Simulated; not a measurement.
Compare A (`C=C=CCF`) with its isomer B (`CC1(F)C=C1`).

Computed with an electronic-structure code on PBE0-D4/def2-TZVP structures; ΔE is electronic, products minus reactants. CCSD(T)/CBS adds triple-zeta CCSD(T) − MP2 to the extrapolated MP2 energy (def2 sets, frozen cores). Functionals use def2-TZVPP. B3LYP here is the variant with VWN-RPA as its local correlation; programs differ in this. Each species was taken in one conformer, which may not be the lowest.

Which isomer does CCSD(T)/CBS put lower? Give the gap. (An estimate is asked.)

Computed: A, by 10.6 kcal/mol.

Give E(B) − E(A) in kcal/mol with r2SCAN-D4, B2PLYP, PBE0-D4, B3LYP, CCSD(T)/def2-TZVPP, MP2/def2-TZVPP, HF/def2-TZVPP. (Best estimate.)

Computed: r2SCAN-D4 10.5, B2PLYP 12.8, PBE0-D4 8.8, B3LYP 14.9, CCSD(T)/def2-TZVPP 11.5, MP2/def2-TZVPP 8.0, HF/def2-TZVPP 15.0. None reverses the order clearly.

Does the order hold for the free energy at 298.15 K (harmonic terms from PBE0-D4)? (Best estimate.)

The calculation gave: Yes: G(B) − G(A) = +10.9 kcal/mol, for one conformer each.

Largest T1 diagnostic: 0.012.

From r2SCAN to r2SCAN0 (25 % exact exchange), in def2-TZVPP and without D4, E(B) − E(A) moves by −1.6 kcal/mol. Leaving LDA and LC-ωPBE aside and taking each functional with its dispersion term where it has one, the values, not all of them listed here, spread over 8.7 kcal/mol, from PBE-QIDH to BLYP-D4. LDA lies −3.8 kcal/mol from PBE without D4.

Wall times of runs on species here (10 atoms): BLYP-D4/def2-TZVPP single point (2 runs), 1.5 to 2.9 s each; PBE0-D4/def2-TZVPP single point (2 runs), 2 to 4 s each; PBE0-D4/def2-TZVP relaxation (2 runs), 30 to 32 s each; PBE0-D4/def2-TZVP vibrational analysis (2 runs), 1.7 to 3.4 min each. They ran on 2 to 4 threads of Arm Neoverse V1 (where recorded). Some hosts were shared, so the times are rough. The program was a development build.
